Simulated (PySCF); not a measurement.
C₃H₇NO₂.
SMILES: `CCC[N+](=O)[O-]`

Torsions of this conformer, `[CH3:1][CH2:2][CH2:3][N+:4](=[O:5])[O-:6]`: C1–C2–C3–N4 64°, C2–C3–N4–O5 34°.

The closed-shell ground state was solved at several levels (PySCF, density fitting, gas phase, non-relativistic). Geometry: PBE0-D3(BJ)/def2-SVP, one conformer, isolated molecule.

```json
{"level": "BHandHLYP/pcSseg-1", "basis functions": "137", "HOMO (eV)": "-10.37", "LUMO (eV)": "-0.50", "gap (eV)": "9.87", "dipole (D)": "3.93"}
{"level": "LC-wPBE/pcSseg-1", "basis functions": "137", "HOMO (eV)": "-11.40", "LUMO (eV)": "0.77", "gap (eV)": "12.17", "dipole (D)": "3.79"}
{"level": "wB97X-D/pcSseg-1", "basis functions": "137", "HOMO (eV)": "-10.56", "LUMO (eV)": "0.14", "gap (eV)": "10.70", "dipole (D)": "3.78"}
{"level": "B97-2/pcSseg-1", "basis functions": "137", "HOMO (eV)": "-8.27", "LUMO (eV)": "-1.80", "gap (eV)": "6.47", "dipole (D)": "3.67"}
```

(1) Estimate the row for CAM-B3LYP/pcSseg-1, a basis of 137 functions; the other rows only guide the guess.

(2) Over all these levels, which gives the widest orbital gap and which the narrowest?

(3) How far do the dipole and the HOMO energy spread over the levels?

## Answers

(1) HOMO -10.07 eV, LUMO -0.48 eV, gap 9.59 eV, dipole 3.75 D.

(2) LC-wPBE/pcSseg-1 (range-separated hybrid) has the widest, 12.17 eV, and B97-2/pcSseg-1 (global hybrid, 21 % exact exchange) the narrowest, 6.47 eV. From the narrowest to the widest the HOMO moves by -3.13 eV and the LUMO by +2.57 eV.

(3) The dipole runs from 3.67 to 3.93 D (mean 3.78 D) and the HOMO from -11.40 to -8.27 eV.

Wall-clock times with 13 atoms in the input: BHandHLYP/pcSseg-1 NMR shielding, 8 s; B97-2/pcSseg-1 NMR shielding, 8.1 s; wB97X-D/pcSseg-1 NMR shielding, 11 s; CAM-B3LYP/pcSseg-1 NMR shielding, 11 s; LC-wPBE/pcSseg-1 NMR shielding, 16 s. They ran on one thread of Arm Neoverse V2. Each time covers all that its run computed. The hosts were shared with other jobs.
